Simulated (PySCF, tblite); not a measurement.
# C₃H₆O₂: protonation, NMR shifts

What do calculations give for the protonation, NMR shifts of C₃H₆O₂ (`CCOC=O`)?

Programs: tblite 0.8.0 and PySCF 2.14.0, with routines of our own; each step states its level. All values are computed. Atoms count from 0.

### 1 The system as given

11 atoms, charge 0, multiplicity 1; geometry from: start built from the parent or by distance geometry.

### 2 Optimising the geometry with GFN2-xTB

What the job is given:

```
{"job": {"kind": "relax", "xc": "GFN2-xTB", "basis": "xTB"}, "charge": 0, "multiplicity": 1}
C     -1.208500     0.608200    -0.016500
C     -0.442700    -0.660500     0.127100
O      0.844900    -0.405200     0.785500
C      1.835500    -0.032300    -0.071500
O      1.778400     0.062700    -1.253000
H     -0.711500     1.318900    -0.671400
H     -1.355000     1.115700     0.945400
H     -2.198900     0.419200    -0.434100
H     -0.285100    -1.185200    -0.812000
H     -0.985700    -1.361000     0.809400
H      2.739500     0.124800     0.539200
```

Run with:

```sh
OMP_NUM_THREADS=1 python redox_run.py task.json out
```

The driver reads the jobs from task.json and runs them one after another.

What it wrote:

```text
step      E/eV     max force
  0    -479.12910    1.805
  1    -479.20396    1.267
  2    -479.21501    0.773
  3    -479.22322    0.239
  4    -479.22683    0.195
  5    -479.23076    0.196
  6    -479.23201    0.109
  7    -479.23276    0.071
  8    -479.23320    0.067
  9    -479.23349    0.053
 10    -479.23361    0.028
 11    -479.23368    0.026
 12    -479.23377    0.035
 13    -479.23385    0.032
 14    -479.23391    0.020
 15    -479.23394    0.013
 16    -479.23395    0.010
```

Step by step:

```tsv
step	energy from step 0 (eV)	largest force (eV/Å)
0	0.0000	1.8051
1	-0.0749	1.2672
2	-0.0859	0.7734
3	-0.0941	0.2388
4	-0.0977	0.1953
5	-0.1017	0.1961
6	-0.1029	0.1091
7	-0.1037	0.0711
8	-0.1041	0.0669
9	-0.1044	0.0532
10	-0.1045	0.0279
11	-0.1046	0.0255
12	-0.1047	0.0348
13	-0.1048	0.0317
14	-0.1048	0.0202
15	-0.1048	0.0126
16	-0.1048	0.0098
```

Close pairs (by a distance rule), those that changed most:

```tsv
bond	before (Å)	after (Å)	change (Å)
O2–C3	1.362	1.319	-0.043
C1–O2	1.469	1.434	-0.034
C0–C1	1.489	1.521	+0.033
C1–H9	1.119	1.092	-0.027
C0–H6	1.097	1.087	-0.010
C3–O4	1.187	1.195	+0.009
C1–H8	1.087	1.095	+0.008
C0–H7	1.091	1.086	-0.005
```

The end geometry stands in the next job.

### 3 Infrared spectrum with GFN2-xTB

What the job is given:

```
{"job": {"kind": "ir", "xc": "GFN2-xTB", "basis": "xTB"}, "charge": 0, "multiplicity": 1}
C     -1.226190     0.626880    -0.016500
C     -0.438916    -0.664621     0.147988
O      0.839803    -0.414559     0.747536
C      1.820036    -0.053075    -0.057650
O      1.771738     0.066881    -1.245875
H     -0.697120     1.300256    -0.686592
H     -1.354938     1.114721     0.946571
H     -2.202354     0.406964    -0.438495
H     -0.284996    -1.142635    -0.824856
H     -0.943074    -1.354129     0.827653
H      2.726858     0.118659     0.548292
```

What it wrote:

```text
mode    cm-1     km/mol
  1      58.0      1.87
  2     202.7      2.05
  3     258.3      8.74
  4     303.4     13.60
  5     467.7     18.19
  6     724.7     15.24
  7     829.9     10.53
  8     888.6      9.94
  9     942.4     11.37
 10    1043.4     13.20
 11    1099.2      8.04
 12    1138.6    118.81
 13    1177.7    144.25
 14    1255.4     10.05
 15    1320.6      2.12
 16    1356.5     31.37
 17    1399.6      7.64
 18    1438.4      1.39
 19    1478.6      6.18
 20    1488.0      4.29
 21    1790.3    485.76
 22    2821.9    102.74
 23    2947.6     15.15
 24    2984.9     16.44
 25    3047.1     20.84
 26    3049.0     14.07
 27    3057.0     21.31
ZPE 230.695  H(298)-E 248.343  G(298)-E 155.081 kJ/mol  S 312.80 J/(mol K)
```

The strongest bands and the atoms that carry them (share of the mass-weighted mode):

```tsv
cm⁻¹	km/mol	atoms
468	18.2	O2 43 %, C0 13 %
1139	118.8	C1 21 %, C3 19 %, O2 19 %, H9 11 %
1178	144.2	O2 34 %, C3 16 %, C1 12 %
1356	31.4	H10 84 %
1790	485.8	C3 60 %, O4 38 %
2822	102.7	H10 94 %
3047	20.8	H6 91 %
3057	21.3	H7 91 %
```

### 4 Geometry optimisation at PBE0-D3(BJ)/def2-SVP

Settings changed since step 3:

```diff
@@ -1,2 +1,2 @@
-{"job": {"kind": "ir", "xc": "GFN2-xTB", "basis": "xTB"}, "charge": 0, "multiplicity": 1}
+{"job": {"xc": "PBE0", "basis": "def2-SVP", "d3": "d3bj", "grid": 1, "kind": "geom"}, "charge": 0, "multiplicity": 1}
 C     -1.226190     0.626880    -0.016500
```

What it wrote:

```text
step   0  E = -267.88638756  max force = 0.012060
step   1  E = -267.88708970  max force = 0.003333
step   2  E = -267.88711934  max force = 0.000653
step   3  E = -267.88711824  max force = 0.000393
optimisation converged
```

Run time: 12 s. Hardware: 1 thread of Arm Neoverse V1, shared host.

Along the way:

```tsv
step	energy from step 0 (eV)	largest force component (eV/Å)
0	0.0000	0.6202
1	-0.0191	0.1714
2	-0.0199	0.0336
3	-0.0199	0.0202
```

Distances of close pairs at the start and the end, largest changes first:

```tsv
bond	before (Å)	after (Å)	change (Å)
C0–H7	1.086	1.100	+0.014
C0–H6	1.087	1.100	+0.013
C0–H5	1.087	1.099	+0.012
O2–C3	1.319	1.329	+0.010
C0–C1	1.521	1.512	-0.010
C1–H9	1.092	1.098	+0.007
C3–H10	1.104	1.110	+0.006
C1–H8	1.095	1.100	+0.006
```

The end geometry stands in the next job.

```tsv
at the end point	value
point group (found at 0.08 Å tolerance)	C1
rotational constants (GHz, main isotopes)	10.130, 3.845, 3.225
dipole moment (D)	1.85
```

### 5 Harmonic vibrations (C3H6O2): PBE0-D3(BJ)/def2-SVP

What the job is given:

```
{"job": {"xc": "PBE0", "basis": "def2-SVP", "d3": "d3bj", "grid": 2, "kind": "hessian"}, "charge": 0, "multiplicity": 1}
C     -1.212789     0.623907    -0.071848
C     -0.444026    -0.660372     0.139414
O      0.809852    -0.424560     0.789299
C      1.824502    -0.051339     0.016127
O      1.787003     0.102065    -1.171361
H     -0.682904     1.283668    -0.773233
H     -1.355009     1.156184     0.880227
H     -2.204409     0.402283    -0.493843
H     -0.258434    -1.168983    -0.818589
H     -0.981742    -1.345331     0.808920
H      2.727445     0.093418     0.646087
```

What it wrote:

```text
coarse grid: 9152 points
cycle   1  E = -267.6995209988  dE =  6.498e-01  |g| = 8.358e-01  |ddm| = 3.282e+00
cycle   2  E = -267.3833575048  dE =  3.162e-01  |g| = 1.528e+00  |ddm| = 1.784e+00
cycle   3  E = -267.8242937974  dE = -4.409e-01  |g| = 2.547e-01  |ddm| = 1.301e+00
cycle   4  E = -267.8361633466  dE = -1.187e-02  |g| = 7.729e-02  |ddm| = 2.358e-01
cycle   5  E = -267.8372010141  dE = -1.038e-03  |g| = 1.624e-02  |ddm| = 5.443e-02
cycle   6  E = -267.8372588093  dE = -5.780e-05  |g| = 4.320e-03  |ddm| = 1.538e-02
cycle   7  E = -267.8372629436  dE = -4.134e-06  |g| = 8.339e-04  |ddm| = 3.843e-03
final grid: 88272 points
cycle   8  E = -267.8871168531  dE = -1.122e-05  |g| = 1.144e-02  |ddm| = 2.288e-02
cycle   9  E = -267.8870860918  dE =  3.076e-05  |g| = 1.717e-02  |ddm| = 1.989e-02
cycle  10  E = -267.8871421811  dE = -5.609e-05  |g| = 1.960e-03  |ddm| = 1.224e-02
cycle  11  E = -267.8871429319  dE = -7.508e-07  |g| = 3.119e-04  |ddm| = 1.497e-03
cycle  12  E = -267.8871429491  dE = -1.724e-08  |g| = 1.112e-04  |ddm| = 3.189e-04
cycle  13  E = -267.8871429518  dE = -2.685e-09  |g| = 1.325e-05  |ddm| = 9.992e-05
cycle  14  E = -267.8871429519  dE = -4.002e-11  |g| = 4.195e-06  |ddm| = 1.638e-05
converged SCF energy = -267.8871429519

mode    cm-1
  1      86.7
  2     231.9
  3     264.5
  4     335.8
  5     472.3
  6     763.5
  7     831.0
  8     876.2
  9    1048.1
 10    1053.1
 11    1124.9
 12    1180.6
 13    1260.1
 14    1335.6
 15    1375.0
 16    1405.1
 17    1421.3
 18    1456.6
 19    1468.0
 20    1481.9
 21    1880.0
 22    3061.3
 23    3068.2
 24    3096.9
 25    3160.6
 26    3168.2
 27    3183.0
ZPE 239.794  H(298)-E 256.917  G(298)-E 164.706 kJ/mol  S 309.28 J/(mol K)
```

Run time: 2 min. Hardware: 1 thread of Arm Neoverse V1, shared host; peak memory 1.5 GiB.

Zero-point energy 239.79 kJ/mol (xTB gave 230.69).

### 6 Single point (C₃H₆O₂): wB97X-D3(BJ)/def2-TZVP

Geometry: PBE0-D3(BJ)/def2-SVP.

Settings changed since step 5:

```diff
@@ -1,2 +1,2 @@
-{"job": {"xc": "PBE0", "basis": "def2-SVP", "d3": "d3bj", "grid": 2, "kind": "hessian"}, "charge": 0, "multiplicity": 1}
+{"job": {"kind": "sp", "xc": "wB97X", "basis": "def2-TZVP", "d3": "d3bj", "grid": 2}, "charge": 0, "multiplicity": 1}
 C     -1.212789     0.623907    -0.071848
```

What it wrote:

```text
coarse grid: 9152 points
cycle   1  E = -268.4232137871  dE =  8.202e-01  |g| = 9.017e-01  |ddm| = 2.340e+00
cycle   2  E = -268.3584449051  dE =  6.477e-02  |g| = 1.156e+00  |ddm| = 1.003e+00
cycle   3  E = -268.5775119843  dE = -2.191e-01  |g| = 1.170e-01  |ddm| = 5.725e-01
cycle   4  E = -268.5793345209  dE = -1.823e-03  |g| = 6.162e-02  |ddm| = 7.714e-02
cycle   5  E = -268.5799797075  dE = -6.452e-04  |g| = 8.598e-03  |ddm| = 3.507e-02
cycle   6  E = -268.5800005677  dE = -2.086e-05  |g| = 3.125e-03  |ddm| = 1.024e-02
cycle   7  E = -268.5800038807  dE = -3.313e-06  |g| = 8.852e-04  |ddm| = 3.676e-03
final grid: 88272 points
cycle   8  E = -268.5763220643  dE = -4.178e-05  |g| = 6.166e-03  |ddm| = 2.992e-02
cycle   9  E = -268.5763217025  dE =  3.618e-07  |g| = 6.408e-03  |ddm| = 5.805e-03
cycle  10  E = -268.5763280183  dE = -6.316e-06  |g| = 3.585e-04  |ddm| = 2.719e-03
cycle  11  E = -268.5763280399  dE = -2.158e-08  |g| = 2.248e-04  |ddm| = 4.162e-04
cycle  12  E = -268.5763280497  dE = -9.740e-09  |g| = 6.226e-05  |ddm| = 1.708e-04
converged SCF energy = -268.5763280497
```

Wall time 7.2 s (1 thread of Arm Neoverse V1, shared host); peak memory 0.64 GiB.

### 7 Optimising the geometry with GFN2-xTB

This step treats C₃H₇O₂+, `CC/[O+]=C\O`.

What the job is given:

```
{"job": {"kind": "relax", "xc": "GFN2-xTB", "basis": "xTB"}, "charge": 1, "multiplicity": 1}
C     -1.196500     0.617800    -0.077100
C     -0.454800    -0.651700     0.116400
O      0.827300    -0.432200     0.792500
C      1.822000    -0.036700    -0.004500
O      1.783800     0.098200    -1.160000
H     -0.693900     1.281900    -0.782000
H     -1.354600     1.162000     0.869200
H     -2.193000     0.411300    -0.488800
H     -0.249400    -1.175800    -0.819800
H     -0.991100    -1.348000     0.814200
H      2.720500     0.089500     0.639200
H      1.895400     1.041700    -1.437600
```

What it wrote:

```text
step      E/eV     max force
  0    -479.13551   11.660
  1    -479.39685    6.625
  2    -479.84556    2.588
  3    -479.91959    2.158
  4    -479.97014    0.836
  5    -480.01000    0.877
  6    -480.15630    2.517
  7    -480.21582    2.956
  8    -480.33520    0.895
  9    -480.37674    0.533
 10    -480.39883    0.588
 11    -480.42406    0.518
 12    -480.43653    0.279
 13    -480.44217    0.442
 14    -480.44681    0.418
 15    -480.45287    0.382
 16    -480.45954    0.168
 17    -480.46185    0.138
 18    -480.46444    0.188
 19    -480.46610    0.168
 20    -480.46790    0.162
 21    -480.46973    0.136
 22    -480.47168    0.102
 23    -480.47331    0.106
 24    -480.47464    0.101
 25    -480.47565    0.083
 26    -480.47638    0.073
 27    -480.47694    0.058
 28    -480.47744    0.059
 29    -480.47790    0.065
 30    -480.47826    0.061
 31    -480.47849    0.055
 32    -480.47870    0.051
 33    -480.47896    0.057
 34    -480.47932    0.086
 35    -480.47975    0.085
 36    -480.48023    0.062
 37    -480.48076    0.072
 38    -480.48135    0.081
 39    -480.48195    0.089
 40    -480.48247    0.072
 41    -480.48290    0.056
 42    -480.48329    0.053
 43    -480.48364    0.068
 44    -480.48393    0.059
 45    -480.48414    0.040
 46    -480.48428    0.037
 47    -480.48440    0.042
 48    -480.48452    0.038
 49    -480.48466    0.040
 50    -480.48484    0.042
 51    -480.48508    0.055
 52    -480.48539    0.057
 53    -480.48573    0.057
 54    -480.48610    0.060
 55    -480.48649    0.062
 56    -480.48686    0.054
 57    -480.48720    0.045
 58    -480.48744    0.037
 59    -480.48760    0.032
 60    -480.48772    0.037
 61    -480.48785    0.036
 62    -480.48798    0.029
 63    -480.48813    0.032
 64    -480.48828    0.063
 65    -480.48840    0.053
 66    -480.48862    0.052
 67    -480.48903    0.053
 68    -480.48939    0.057
 69    -480.48986    0.064
 70    -480.49055    0.097
 71    -480.49113    0.131
 72    -480.49212    0.106
 73    -480.49303    0.092
 74    -480.49350    0.132
 75    -480.49411    0.065
 76    -480.49439    0.045
 77    -480.49475    0.035
 78    -480.49499    0.038
 79    -480.49523    0.031
 80    -480.49539    0.060
 81    -480.49551    0.041
 82    -480.49559    0.040
 83    -480.49566    0.032
 84    -480.49574    0.024
 85    -480.49584    0.031
 86    -480.49597    0.033
 87    -480.49607    0.039
 88    -480.49618    0.027
 89    -480.49628    0.028
 90    -480.49640    0.026
 91    -480.49645    0.024
 92    -480.49648    0.031
 93    -480.49650    0.020
 94    -480.49651    0.007
```

Step by step: (not every step is listed)

```tsv
step	energy from step 0 (eV)	largest force (eV/Å)
0	0.0000	11.6596
1	-0.2613	6.6252
2	-0.7100	2.5877
3	-0.7841	2.1585
4	-0.8346	0.8364
5	-0.8745	0.8768
6	-1.0208	2.5171
7	-1.0803	2.9563
8	-1.1997	0.8950
16	-1.3240	0.1676
24	-1.3391	0.1012
32	-1.3432	0.0506
40	-1.3470	0.0719
48	-1.3490	0.0383
56	-1.3513	0.0536
64	-1.3528	0.0630
72	-1.3566	0.1061
80	-1.3599	0.0596
88	-1.3607	0.0275
89	-1.3608	0.0277
90	-1.3609	0.0264
91	-1.3609	0.0241
92	-1.3610	0.0310
93	-1.3610	0.0203
94	-1.3610	0.0067
```

Distances of close pairs at the start and the end, largest changes first:

```tsv
bond	before (Å)	after (Å)	change (Å)
C3–O4	1.164	1.283	+0.119
O2–C3	1.335	1.242	-0.093
C0–C1	1.483	1.520	+0.037
C1–H9	1.122	1.093	-0.029
C0–H6	1.103	1.086	-0.017
C3–H10	1.112	1.096	-0.016
O4–H11	0.990	0.974	-0.016
C1–O2	1.466	1.453	-0.013
```

The next job starts from the end point, and lists it.

### 8 Vibrational analysis with GFN2-xTB

What the job is given:

```
{"job": {"kind": "ir", "xc": "GFN2-xTB", "basis": "xTB"}, "charge": 1, "multiplicity": 1}
C     -1.452333     0.598156     0.086805
C     -0.461996    -0.552008     0.005584
O      0.776088    -0.142990     0.645625
C      1.825978     0.114627     0.034742
O      1.950001     0.013600    -1.237749
H     -1.119306     1.444220    -0.508808
H     -1.585585     0.916668     1.116866
H     -2.410649     0.260122    -0.296278
H     -0.272467    -0.857105    -1.025153
H     -0.811410    -1.399172     0.600990
H      2.660553     0.437417     0.668234
H      2.816856     0.224491    -1.629137
```

What it wrote:

```text
mode    cm-1     km/mol
  1      26.5      0.75
  2     197.8      2.61
  3     261.0     27.18
  4     279.7      3.70
  5     487.4     87.29
  6     623.2    130.21
  7     663.5      5.81
  8     802.5     28.75
  9     843.9      3.31
 10     925.4      1.84
 11    1003.9     19.84
 12    1070.6    117.21
 13    1091.4     10.15
 14    1141.8     40.91
 15    1207.1     27.95
 16    1272.3      9.32
 17    1298.7    136.25
 18    1312.3     65.01
 19    1395.3     37.91
 20    1411.2      5.44
 21    1456.4     16.30
 22    1465.8     15.71
 23    1609.9    473.06
 24    2936.1     16.25
 25    2980.8      5.63
 26    2996.7      1.64
 27    3057.7      5.13
 28    3068.8      1.12
 29    3070.7      1.02
 30    3363.6    321.48
ZPE 259.123  H(298)-E 277.600  G(298)-E 182.307 kJ/mol  S 319.61 J/(mol K)
```

The strongest bands and the atoms that carry them (share of the mass-weighted mode):

```tsv
cm⁻¹	km/mol	atoms
487	87.3	O2 41 %, C0 10 %
623	130.2	H11 82 %
1071	117.2	H11 68 %
1142	40.9	C1 20 %, H9 14 %, H8 13 %, H6 12 %
1299	136.2	H10 44 %, O4 29 %, C3 18 %
1312	65.0	H10 45 %, C3 19 %, O2 17 %
1610	473.1	C3 65 %, O2 27 %
3364	321.5	H11 94 %
```

### 9 Geometry optimisation at PBE0-D3(BJ)/def2-SVP

This step treats C₃H₇O₂+, `CC/[O+]=C\O`.

Settings changed since step 8:

```diff
@@ -1,2 +1,2 @@
-{"job": {"kind": "ir", "xc": "GFN2-xTB", "basis": "xTB"}, "charge": 1, "multiplicity": 1}
+{"job": {"xc": "PBE0", "basis": "def2-SVP", "d3": "d3bj", "grid": 1, "kind": "geom"}, "charge": 1, "multiplicity": 1}
 C     -1.452333     0.598156     0.086805
```

What it wrote:

```text
step   0  E = -268.20284056  max force = 0.024274
step   1  E = -268.20485939  max force = 0.008116
step   2  E = -268.20331057  max force = 0.020179
step   3  E = -268.20465908  max force = 0.007426
step   4  E = -268.20502203  max force = 0.001992
step   5  E = -268.20504051  max force = 0.001311
step   6  E = -268.20504658  max force = 0.000448
optimisation converged
```

Wall time 23 s (1 thread of Arm Neoverse V1, shared host).

The steps of the relaxation: (the energy doesn't fall at every step)

```tsv
step	energy from step 0 (eV)	largest force component (eV/Å)
0	0.0000	1.2482
1	-0.0549	0.4173
2	-0.0128	1.0376
3	-0.0495	0.3819
4	-0.0594	0.1024
5	-0.0599	0.0674
6	-0.0600	0.0230
```

Distances of close pairs at the start and the end, largest changes first:

```tsv
bond	before (Å)	after (Å)	change (Å)
C1–O2	1.453	1.492	+0.039
C0–C1	1.520	1.501	-0.019
C0–H7	1.086	1.100	+0.014
C0–H5	1.087	1.099	+0.012
C0–H6	1.086	1.099	+0.012
C3–O4	1.283	1.276	-0.006
C1–H8	1.092	1.097	+0.006
C3–H10	1.096	1.102	+0.006
```

The end geometry stands in the next job.

```tsv
at the end point	value
point group (found at 0.08 Å tolerance)	C1
rotational constants (GHz, main isotopes)	11.167, 3.229, 2.901
```

### 10 Harmonic vibrations (C3H7O2+, CC/[O+]=C\O): PBE0-D3(BJ)/def2-SVP

What the job is given:

```
{"job": {"xc": "PBE0", "basis": "def2-SVP", "d3": "d3bj", "grid": 2, "kind": "hessian"}, "charge": 1, "multiplicity": 1}
C     -1.421677     0.568038     0.102279
C     -0.476783    -0.595431     0.016629
O      0.820574    -0.220091     0.650317
C      1.834309     0.124284     0.016216
O      1.845050     0.169241    -1.259244
H     -1.091350     1.416437    -0.513730
H     -1.562387     0.896774     1.141129
H     -2.397708     0.235051    -0.281557
H     -0.261519    -0.920379    -1.009276
H     -0.790482    -1.450506     0.627342
H      2.722390     0.390392     0.612052
H      2.698153     0.445611    -1.639332
```

What it wrote:

```text
coarse grid: 9776 points
cycle   1  E = -268.0627387776  dE =  9.734e-01  |g| = 6.730e-01  |ddm| = 3.319e+00
cycle   2  E = -267.9749656060  dE =  8.777e-02  |g| = 9.804e-01  |ddm| = 1.121e+00
cycle   3  E = -268.1552276427  dE = -1.803e-01  |g| = 8.467e-02  |ddm| = 6.606e-01
cycle   4  E = -268.1562013737  dE = -9.737e-04  |g| = 4.754e-02  |ddm| = 8.678e-02
cycle   5  E = -268.1566159010  dE = -4.145e-04  |g| = 1.592e-02  |ddm| = 4.122e-02
cycle   6  E = -268.1566621183  dE = -4.622e-05  |g| = 3.520e-03  |ddm| = 1.253e-02
cycle   7  E = -268.1566647726  dE = -2.654e-06  |g| = 3.697e-04  |ddm| = 2.786e-03
final grid: 93648 points
cycle   8  E = -268.2050316202  dE = -1.522e-05  |g| = 1.037e-02  |ddm| = 2.014e-02
cycle   9  E = -268.2050094525  dE =  2.217e-05  |g| = 1.517e-02  |ddm| = 1.614e-02
cycle  10  E = -268.2050524522  dE = -4.300e-05  |g| = 1.763e-03  |ddm| = 9.672e-03
cycle  11  E = -268.2050531219  dE = -6.698e-07  |g| = 2.897e-04  |ddm| = 1.420e-03
cycle  12  E = -268.2050531351  dE = -1.317e-08  |g| = 1.053e-04  |ddm| = 2.472e-04
cycle  13  E = -268.2050531373  dE = -2.230e-09  |g| = 2.308e-05  |ddm| = 8.582e-05
cycle  14  E = -268.2050531374  dE = -1.069e-10  |g| = 5.390e-06  |ddm| = 2.206e-05
cycle  15  E = -268.2050531375  dE = -1.376e-11  |g| = 8.197e-07  |ddm| = 5.120e-06
converged SCF energy = -268.2050531375

mode    cm-1
  1      12.3
  2     226.8
  3     266.0
  4     310.4
  5     468.4
  6     660.7
  7     702.9
  8     765.5
  9     825.2
 10     983.1
 11    1056.1
 12    1126.3
 13    1142.6
 14    1191.1
 15    1305.0
 16    1367.2
 17    1380.7
 18    1401.5
 19    1452.2
 20    1464.5
 21    1473.1
 22    1478.0
 23    1782.8
 24    3077.3
 25    3136.7
 26    3179.4
 27    3187.5
 28    3190.2
 29    3222.6
 30    3768.1
ZPE 272.774  H(298)-E 290.951  G(298)-E 195.458 kJ/mol  S 320.29 J/(mol K)
```

Wall time 2.4 min (1 thread of Arm Neoverse V1, shared host); peak memory 1.6 GiB.

Zero-point energy 272.77 kJ/mol (xTB gave 259.12).

### 11 Single point (C3H7O2+, CC/[O+]=C\O): wB97X-D3(BJ)/def2-TZVP

Geometry: PBE0-D3(BJ)/def2-SVP.

Settings changed since step 10:

```diff
@@ -1,2 +1,2 @@
-{"job": {"xc": "PBE0", "basis": "def2-SVP", "d3": "d3bj", "grid": 2, "kind": "hessian"}, "charge": 1, "multiplicity": 1}
+{"job": {"kind": "sp", "xc": "wB97X", "basis": "def2-TZVP", "d3": "d3bj", "grid": 2}, "charge": 1, "multiplicity": 1}
 C     -1.421677     0.568038     0.102279
```

What it wrote:

```text
coarse grid: 9776 points
cycle   1  E = -268.7783148304  dE =  1.182e+00  |g| = 7.483e-01  |ddm| = 2.329e+00
cycle   2  E = -268.8083791532  dE = -3.006e-02  |g| = 7.493e-01  |ddm| = 7.314e-01
cycle   3  E = -268.8982940155  dE = -8.991e-02  |g| = 7.703e-02  |ddm| = 3.132e-01
cycle   4  E = -268.8992942779  dE = -1.000e-03  |g| = 3.173e-02  |ddm| = 6.180e-02
cycle   5  E = -268.8994755318  dE = -1.813e-04  |g| = 1.283e-02  |ddm| = 2.730e-02
cycle   6  E = -268.8995037490  dE = -2.822e-05  |g| = 3.945e-03  |ddm| = 8.319e-03
cycle   7  E = -268.8995069080  dE = -3.159e-06  |g| = 6.838e-04  |ddm| = 3.402e-03
final grid: 93648 points
cycle   8  E = -268.8939679887  dE = -4.424e-05  |g| = 5.506e-03  |ddm| = 2.530e-02
cycle   9  E = -268.8939677966  dE =  1.921e-07  |g| = 5.740e-03  |ddm| = 4.366e-03
cycle  10  E = -268.8939728614  dE = -5.065e-06  |g| = 5.703e-04  |ddm| = 2.338e-03
cycle  11  E = -268.8939729145  dE = -5.309e-08  |g| = 3.288e-04  |ddm| = 4.533e-04
cycle  12  E = -268.8939729347  dE = -2.015e-08  |g| = 6.481e-05  |ddm| = 1.856e-04
cycle  13  E = -268.8939729358  dE = -1.146e-09  |g| = 2.901e-05  |ddm| = 5.485e-05
converged SCF energy = -268.8939729358
```

It took 8 s on 1 thread of Arm Neoverse V1, shared host; peak memory 0.65 GiB.

[end of part 1 of 3]
